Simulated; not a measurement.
# Si2GeH⁺, triplet in cc-pVDZ: errors against UCCSDT(Q)

Geometry: that of the Si2GeH, doublet, kept fixed.

| atom | x (Å) | y (Å) | z (Å) |
| --- | --- | --- | --- |
| Ge | 0.0000 | -0.0131 | 0.8944 |
| Si | 0.0000 | 1.1311 | -0.9940 |
| Si | 0.0000 | -1.1756 | -1.2459 |
| H | 0.0000 | 2.1866 | -2.0489 |

Basis cc-pVDZ. Only valence electrons are correlated (noble-gas cores and the filled d shells of p-block atoms frozen), which leaves 12 electrons in 44 orbitals. R marks a restricted (for open shells ROHF) determinant, U an unrestricted one. Active spaces: frontier = (10e, 10o) about the gap. No spin–orbit coupling is included, and no scalar relativity.

Full CI isn't at hand for all of this; UCCSDT(Q) serves as the reference, and is uncertain by about the last step of the cluster series. The frozen core follows each run's orbitals, which can shift R against U totals by a few meV for light atoms and by up to 0.1 eV past Ca.

* UHF ⟨S²⟩: 2.054
* T1 diagnostic (RCCSD): 0.0307
* largest doubles amplitude (RCCSD): 0.084
* T1 diagnostic (UCCSD): 0.0280

```json
{"level": "UMP2", "E − E(UHF) (eV)": "-6.0956"}
{"level": "UCCSD", "E − E(UHF) (eV)": "-6.9598"}
{"level": "UCCSD(T)", "E − E(UHF) (eV)": "-7.4083"}
```

**Question.** Estimate how far UCCSDT(Q) in cc-pVDZ lies from UCCSD(T). The table doesn't fix it; the size of (T) and the diagnostics are the guide.

**Answer.** UCCSDT(Q) in cc-pVDZ lies 2.15 kcal/mol below UCCSD(T), which is 21 % of the (T) step (-10.34 kcal/mol). T1 is raised, but (T) still catches most of what CCSD lacks. The miss exceeds 1 kcal/mol.

The other levels:

```
 level  E − E(UCCSDT(Q)) (kcal/mol)  wall time
UCCSDT                         1.09          –
```

Run but not shown, since their state, orbitals or frozen core can't be matched to the reference's or they repeat it: RHF, RMP2, CISD, RCCSD, RCCSD(T), BCCD(T), RCCSDT, RCCSDT(Q), CASSCF (frontier space), NEVPT2 (frontier space).

Run times: 106 timed runs behind this (inputs of 4 atoms) needed 3.5 s to 3.3 min of wall time each (median 21 s), on one thread of Arm Neoverse V1. Of these: BCCD(T)/cc-pVDZ (6 runs), 5.5 to 68 s each; CCSD(T)/cc-pVDZ (12 runs), 5.5 to 82 s each; CCSDT(Q)/cc-pVDZ (12 runs), 23 s to 3.3 min each. Launch command: `dft run in.yaml --threads 1 --pin off --events-out ev --progress --plain --max-ram 2393MiB`. The times give a sense of scale, and aren't a controlled comparison. The hosts were shared with other jobs. The program was a development build.
